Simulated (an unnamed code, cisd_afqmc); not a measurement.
Species: C₂H₇N, charge 0, singlet. C2H7N (SMILES CCN).
B3LYP-D3(BJ)/def2-TZVP minimum from the unnamed code:
```
C
H 1 1.0932
H 1 1.0932 2 106.13
N 1 1.4627 2 107.63 3 115.01
H 4 1.0142 1 110.48 2 64.07
H 4 1.0142 5 106.70 1 -120.14
C 1 1.5281 2 109.64 3 -118.33
H 7 1.0931 1 110.87 2 -62.07
H 7 1.0931 8 107.82 1 121.53
H 7 1.0933 8 107.89 9 116.28
```
Charge 0, spin multiplicity 1.

Atomisation energy term by term, kcal/mol (programs: unnamed code, cisd_afqmc). Open shells are spin-unrestricted; no spin-orbit coupling. Cores are frozen in correlated methods. Rows without X2C or -DK are non-relativistic. AFQMC is phaseless with a CISD trial state; ± is one standard error, without the phaseless bias. Outlying blocks are dropped, and bars are widened where a walk drifts. Over all cases where full CI ran beside it in this data, AFQMC minus full CI had a median of +0.1 mEh and passed +0.4 mEh in a tenth of the cases. CBS(X,Y): correlation extrapolated as X^-3, Hartree-Fock from the larger set. A bracket is a step between two methods taken in the basis named. 'core' is core correlation in cc-pwCVTZ, 'X2C' scalar relativity in cc-pVTZ-DK, both at CCSD(T). Where a partner has so few electrons that a lower coupled-cluster level is exact, that level stands in.

```csv
term,basis,kcal/mol
Hartree-Fock,cc-pVQZ,642.43
CCSD correlation,"CBS(cc-pVTZ,cc-pVQZ)",223.00
(T),"CBS(cc-pVTZ,cc-pVQZ)",11.33
CCSDT(Q) - CCSD(T),cc-pVDZ,0.47
core correlation,cc-pwCVTZ,2.92
scalar relativity,"X2C, cc-pVTZ-DK",-0.65
minus zero-point energy,"B3LYP-D3(BJ)/def2-TZVP, harmonic",-57.98
sum: D0,,821.5
```

The step beyond CCSD(T) by other levels: AFQMC/CISD in cc-pVDZ 0.52 ± 0.27 kcal/mol.
